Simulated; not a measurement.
# A small benchmark: atomisation enthalpy at 298 K

6 molecules of light elements (H to F); the atomisation enthalpy at 298 K in kJ/mol, computed less measured. Shapes, held fixed at every level: PBE0-D4/def2-TZVP. Flexible molecules stand in one conformer, not always the lowest. Thermal terms are harmonic and unscaled (PBE0-D4/def2-TZVP); the spin-orbit lowering of the free atoms is taken from their spectra. Programs: an electronic-structure code. Measured values: Active Thermochemical Tables, CRC Handbook of Chemistry and Physics.

Levels: A = HF/def2-TZVPP; B = wB97M-V/def2-TZVPP; C = CCSD(T)/def2-SVP.

```csv
molecule,from tabulated heats,A,B,C
HNC (hydrogen isocyanide),1215,-456,+13,-79
C2N2 (bisisocyanide),1766,-837,+26,-121
HOCN (SMILES N#CO),1671,-697,+6,-121
C2H2O (ethenone),2168,-680,+10,-106
N2H3 (hydrazinyl radical),1374,-614,+23,-145
C4H8O (ethyl vinyl ether),5002,-1383,+8,-221
```

Task: Sum up the errors.

Result: 
```csv
level,kind,mean error,mean absolute error,worst case
HF/def2-TZVPP,Hartree–Fock,-777.8,777.8,C4H8O
wB97M-V/def2-TZVPP,range-separated hybrid,+14.3,14.3,C2N2
CCSD(T)/def2-SVP,coupled cluster or CI,-132.2,132.2,C4H8O
```

On this set wB97M-V/def2-TZVPP has the smallest mean absolute error and HF/def2-TZVPP the largest. HF/def2-TZVPP is too low in 6 of 6; wB97M-V/def2-TZVPP is too high in 6 of 6; CCSD(T)/def2-SVP is too low in 6 of 6. For HF/def2-TZVPP the error grows with the size of the molecule. Hartree–Fock lacks correlation and underbinds. Correlated wave functions converge slowly with the basis. Open shells run unrestricted. The set is small.

Wall time of the runs with 3 to 13 atoms in the input: CCSD(T)/def2-SVP single point (6 runs), 0.2 to 7 s each; wB97M-V/def2-TZVPP single point (6 runs), 0.81 to 11 s each; CCSD(T)/def2-TZVPP single point (6 runs), 0.5 s to 3.4 min each; PBE0-D4/def2-TZVP vibrational analysis (6 runs), 2.4 s to 2.7 min each. They ran on 2 to 4 threads of AMD EPYC 7R13 or Arm Neoverse V1 (where recorded). Each time covers all that its run computed. Some hosts were shared, and the program was a development build.
